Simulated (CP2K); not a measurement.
**C3H4Cl (SMILES C=C[CH]Cl) at GFN2-xTB**

Aim: the energy difference between two shapes of C3H4Cl at GFN2-xTB, from 2 runs. 

The calculation is run with CP2K 2026.2.

2 further runs of the same task are left out: 2 set aside as unsound or not needed.

**1. The structure to begin with**

C3H4Cl has 8 atoms, charge 0, and is taken as a doublet. SMILES: `C=C[CH]Cl`. The coordinates come from a GFN2-xTB relaxation.

Bond lengths: C1–C2 1.364 Å, C2–C3 1.382 Å, C3–Cl4 1.702 Å, C1–H5 1.076 Å, C1–H6 1.074 Å, C2–H7 1.083 Å, C3–H8 1.077 Å. Angles: C1–C2–C3 126.2°, C2–C3–Cl4 122.8°, C1–C2–H7 118.8°, C3–C2–H7 115.0°, C2–C1–H5 121.2°, C2–C1–H6 121.2°, C2–C3–H8 122.7°, Cl4–C3–H8 114.6°, H5–C1–H6 117.6°.

**2. Energy and gradient at GFN2-xTB**

The input, job.inp:

```
&GLOBAL
 PROJECT job
 RUN_TYPE ENERGY_FORCE
 PRINT_LEVEL MEDIUM
&END GLOBAL
&FORCE_EVAL
 METHOD QS
 &DFT
  MULTIPLICITY 2
  UKS T
  # Quickstep
  &QS
   METHOD XTB
   EPS_DEFAULT 1.0E-10
   &XTB
    GFN_TYPE TBLITE
    &TBLITE
     METHOD GFN2
    &END TBLITE
    CHECK_ATOMIC_CHARGES F
   &END XTB
  &END QS
  &POISSON
   PERIODIC NONE
   POISSON_SOLVER ANALYTIC
  &END POISSON
  # SCF settings
  &SCF
   SCF_GUESS ATOMIC
   EPS_SCF 1.0E-07
   MAX_SCF 150
   ADDED_MOS 2
   &DIAGONALIZATION
    ALGORITHM STANDARD
   &END DIAGONALIZATION
   &MIXING
    METHOD DIRECT_P_MIXING
    ALPHA 0.4
   &END MIXING
   &SMEAR ON
    METHOD FERMI_DIRAC
    ELECTRONIC_TEMPERATURE [K] 300
   &END SMEAR
  &END SCF
  &PRINT
   &MOMENTS
    PERIODIC F
    REFERENCE COM
    MAX_MOMENT 1
   &END MOMENTS
   &MO ON
    ENERGIES T
    OCCUPATION_NUMBERS T
    NDIGITS 6
    &EACH
     QS_SCF 0
    &END EACH
    ADD_LAST NUMERIC
   &END MO
   &HIRSHFELD OFF
   &END HIRSHFELD
  &END PRINT
 &END DFT
 # structure
 &SUBSYS
  # vacuum box
  &CELL
   ABC 17.3 20.3 19
   PERIODIC NONE
  &END CELL
  &COORD
   UNIT bohr
   C     -0.2866148     2.3151035    -0.2732166
   C      0.4212389     0.1401232     0.9145708
   C      0.1482868    -2.2838663    -0.0172532
   Cl    -1.1622005    -2.9085720    -2.8864055
   H     -1.1518826     2.2767987    -2.1125815
   H     -0.0035716     4.1277288     0.5950559
   H      1.2884909     0.2643727     2.7635922
   H      0.7462528    -3.9316886     1.0162380
  &END COORD
  &TOPOLOGY
   &CENTER_COORDINATES
   &END CENTER_COORDINATES
  &END TOPOLOGY
 &END SUBSYS
 &PRINT
  &FORCES ON
  &END FORCES
 &END PRINT
&END FORCE_EVAL
```

Command:

```console
$ OMP_NUM_THREADS=1 cp2k.psmp -i job.inp > job.out 2>&1
```

Output:

```text
CP2K| version string:                                       CP2K version 2026.2
[...]
 GLOBAL| Method name                                                        CP2K
[...]
 GLOBAL| Run type                                                   ENERGY_FORCE
[...]
                             - Atoms:                                          8
[...]
                             - Spherical basis functions:                     25
[...]
 Number of electrons:                                                         12
[...]
  *** SCF run converged in    16 steps ***
[...]
  Fermi energy:                                                -0.33323994543979
[...]
 TB_DIPOLE| Moment [Debye]          0.53554742       0.52412451       1.21197008
 TB_DIPOLE| Derivative [a.u.]       0.00000000       0.00000000       0.00000000
[...]
 ENERGY| Total FORCE_EVAL ( QS ) energy [hartree]            -12.930088103818440
 FORCES| Atomic forces [hartree/bohr]
 FORCES|   Atom     x               y               z               |f|
 FORCES|      1 -6.81347723E-04  1.50431709E-03 -1.03485337E-03   1.94887817E-03
 FORCES|      2  7.00683033E-04 -2.36980702E-03  7.35115652E-04   2.57824302E-03
 FORCES|      3  6.04119408E-04  1.10897446E-03  1.55133729E-03   2.00035797E-03
 FORCES|      4 -6.05423522E-04 -2.75867236E-04 -1.30328579E-03   1.46328200E-03
 FORCES|      5  7.88872871E-05  3.07879418E-05  1.90091476E-04   2.08100626E-04
 FORCES|      6  2.15488755E-06 -4.90273095E-05 -1.08209634E-04   1.18817699E-04
 FORCES|      7 -1.08140792E-04 -5.88012140E-05 -1.54402726E-06   1.23103199E-04
 FORCES|      8  9.06742108E-06  1.09423295E-04 -2.86515983E-05   1.13475062E-04
 FORCES| Sum     5.16351285E-18  1.26648366E-16 -3.81164826E-17
 FORCES| Total atomic force                                       1.32360632E-16
[...]
```

It took 0.26 s on 1 thread of Arm Neoverse V2, shared host.

**3. The distorted shape at the same level**

The input, job.inp:

```
&FORCE_EVAL
 METHOD Quickstep
 &DFT
  CHARGE 0
  MULTIPLICITY 2
  UKS T
  &QS
   METHOD XTB
   EPS_DEFAULT 1.0E-10
   &XTB
    GFN_TYPE TBLITE
    &TBLITE
     METHOD GFN2
    &END TBLITE
    CHECK_ATOMIC_CHARGES F
   &END XTB
  &END QS
  &POISSON
   PERIODIC NONE
   POISSON_SOLVER ANALYTIC
  &END POISSON
  &SCF
   SCF_GUESS ATOMIC
   EPS_SCF 1.0E-07
   MAX_SCF 150
   ADDED_MOS 2
   &DIAGONALIZATION
    ALGORITHM STANDARD
   &END DIAGONALIZATION
   &MIXING
    METHOD DIRECT_P_MIXING
    ALPHA 0.4
   &END MIXING
   &SMEAR ON
    METHOD FERMI_DIRAC
    ELECTRONIC_TEMPERATURE [K] 300
   &END SMEAR
  &END SCF
  &PRINT
   &MOMENTS
    PERIODIC F
    REFERENCE COM
    MAX_MOMENT 1
   &END MOMENTS
   &MO ON
    ENERGIES T
    OCCUPATION_NUMBERS T
    NDIGITS 6
    &EACH
     QS_SCF 0
    &END EACH
    ADD_LAST NUMERIC
   &END MO
   &HIRSHFELD OFF
   &END HIRSHFELD
  &END PRINT
 &END DFT
 &SUBSYS
  &CELL
   ABC [angstrom] 17.4 20.3 18.8
   PERIODIC NONE
  &END CELL
  &COORD
   UNIT bohr
   C      0.0362374     2.5214635    -0.2330278
   C      0.4692171     0.0908618     1.0563645
   C      0.2482401    -2.5982468     0.1734013
   Cl    -1.3068552    -3.1296831    -2.7106269
   H     -0.9110899     2.4613097    -1.9882810
   H      0.0611893     4.2359213     0.5261035
   H      1.4084374     0.1422813     2.6044092
   H      0.8084192    -3.9444367     0.9708128
  &END COORD
  &TOPOLOGY
   &CENTER_COORDINATES
   &END CENTER_COORDINATES
  &END TOPOLOGY
 &END SUBSYS
 &PRINT
  &FORCES ON
  &END FORCES
 &END PRINT
&END FORCE_EVAL

&GLOBAL
 PROJECT job
 RUN_TYPE ENERGY_FORCE
 PRINT_LEVEL MEDIUM
&END GLOBAL
```

Command:

```console
$ OMP_NUM_THREADS=1 cp2k.psmp -i job.inp > job.out 2>&1
```

Output:

```text
CP2K| version string:                                       CP2K version 2026.2
[...]
 GLOBAL| Method name                                                        CP2K
[...]
 GLOBAL| Run type                                                   ENERGY_FORCE
[...]
                             - Atoms:                                          8
[...]
                             - Spherical basis functions:                     25
[...]
 Number of electrons:                                                         12
[...]
  *** SCF run converged in    20 steps ***
[...]
  Fermi energy:                                                -0.33918445412597
[...]
 TB_DIPOLE| Moment [Debye]          0.75159682       0.60762639       1.44663711
 TB_DIPOLE| Derivative [a.u.]       0.00000000       0.00000000       0.00000000
[...]
 ENERGY| Total FORCE_EVAL ( QS ) energy [hartree]            -12.847810219677969
 FORCES| Atomic forces [hartree/bohr]
 FORCES|   Atom     x               y               z               |f|
 FORCES|      1 -4.44196224E-03 -1.38588043E-01  5.73293753E-03   1.38777676E-01
 FORCES|      2 -5.40374093E-02 -5.63520066E-03 -1.41507285E-01   1.51578721E-01
 FORCES|      3 -9.49583860E-02  2.82376261E-01 -1.26613133E-01   3.23704082E-01
 FORCES|      4  8.60245745E-03  8.37839618E-04  1.49943032E-02   1.73070326E-02
 FORCES|      5 -5.15312105E-03 -4.71615181E-03 -1.74783841E-02   1.88226102E-02
 FORCES|      6  1.12689433E-02  5.64678156E-02  3.89554915E-02   6.95207422E-02
 FORCES|      7  5.57121660E-02  7.27427182E-03  1.03825293E-01   1.18052751E-01
 FORCES|      8  8.30073118E-02 -1.98016792E-01  1.22090776E-01   2.46995995E-01
 FORCES| Sum     6.93889390E-17  8.32667268E-17 -4.16333634E-17
 FORCES| Total atomic force                                       1.16109903E-16
[...]
```

It took 0.26 s on 1 thread of Arm Neoverse V2, shared host.

**4. Outcome**

Level: GFN2-xTB.

| quantity | value |
| --- | --- |
| first shape: total energy | -12.93009 Eh |
| first shape: dipole moment (from atomic charges alone) | 1.42 D |
| first shape: HOMO energy (highest over α and β) | -9.38 eV |
| first shape: LUMO energy (lowest over α and β) | -8.75 eV |
| first shape: largest force on an atom | 0.133 eV/Å |
| distorted shape: total energy | -12.84781 Eh |
| distorted shape: dipole moment (from atomic charges alone) | 1.74 D |
| distorted shape: HOMO energy (highest over α and β) | -9.55 eV |
| distorted shape: LUMO energy (lowest over α and β) | -8.91 eV |
| distorted shape: largest force on an atom | 16.646 eV/Å |
| energy change with the atoms displaced | 2.239 eV |

In words: With the atoms displaced the energy rises by 2.24 eV (216 kJ/mol). The dipole (first shape) comes from point charges on the atoms alone, without atomic dipoles, so it is partial. The dipole (distorted shape) comes from point charges on the atoms alone, without atomic dipoles, so it is partial.
